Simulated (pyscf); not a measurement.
Structures and frequencies: ωB97X-D3(BJ)/def2-SVP in PySCF.

### Question
Estimate the classical barrier height and the reaction energy of H₃C–Zn–CH₃ + H₂O -> CH₄ + H₃C–Zn–OH at M06-2X/def2-TZVP. The step runs on the singlet surface, breaks C–Zn, H–O and forms C–H, O–Zn; take the separated reactants as zero.

### Answer
ΔE‡ = 1.57 eV, ΔE = -0.79 eV. ωB97M-D3(BJ)/def2-TZVP gives 1.81 eV and -0.73 eV. Zero-point energy shifts the barrier by +0.03 eV. It is a four-centre exchange, with an imaginary mode of 608i cm⁻¹. On the reactant side the descent ends in a complex, 0.30 eV under the separated species and 2.13 eV under the saddle at ωB97X-D3(BJ)/def2-TZVP. One saddle was located; it need not be the lowest between these sides. Elements up to Kr have no core potential and no relativistic terms here.
